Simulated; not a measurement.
Input file:

```yaml
crystal:
  periodic: [false, false, false]
  atoms:
    - {symbol: Ge, position_ang: [0.000000, -0.035554, 0.652399]}
    - {symbol: Mg, position_ang: [0.000000, 0.063321, -1.873096]}
    - {symbol: H, position_ang: [0.000000, 1.099597, 1.716417]}
    - {symbol: H, position_ang: [0.000000, -0.064172, -3.566369]}
basis:
  gaussian: {orbitals: cc-pVTZ}
magnetization: {spin_polarized: true, initial_magnetization: 4}
hamiltonian: {xc: {name: PBE}}
output: {orbitals: {seedname: orbitals}}
```

```sh
$ dft run in.yaml --threads 2 --pin off --events-out ev --progress --plain --max-ram 16896MiB --backend cuda --devices 0, --max-vram 18GiB
```

The program prints:

```
751 factors; their error is unknown
mean field evaluation 1: about -61976.4373 eV, gradient 1.4e1 eV
mean field evaluation 2: about -61969.5834 eV, gradient 2.3e1 eV
mean field evaluation 4: about -61977.6484 eV, gradient 5.2e0 eV
mean field evaluation 8: about -61977.9868 eV, gradient 6.4e-1 eV
mean field evaluation 16: about -61977.9730 eV, gradient 1.1e-3 eV
mean field evaluation 32: about -61977.1719 eV, gradient 1.0e0 eV
mean field evaluation 64: about -61977.9729 eV, gradient 5.9e-2 eV
mean field evaluation 96: about -61976.8150 eV, gradient 1.3e0 eV
mean field -61977.97298316 eV, -2277.6484969523 hartree, gradient 6.6e-6 eV, S^2 6.005571; 10 other end points of the search recorded, 0 dependent functions left out
reference -61977.97303821 eV, -2277.6484989751 hartree; 25, 21 occupied and 80, 84 virtual orbitals, 751 factors
Total energy: -61977.97303821 eV, -2277.6484989751 hartree
```

Ran on 2 threads of AMD EPYC 7R13 with a shared H100 80 GB, shared host: 11 s wall, 0.76 GiB peak host memory.
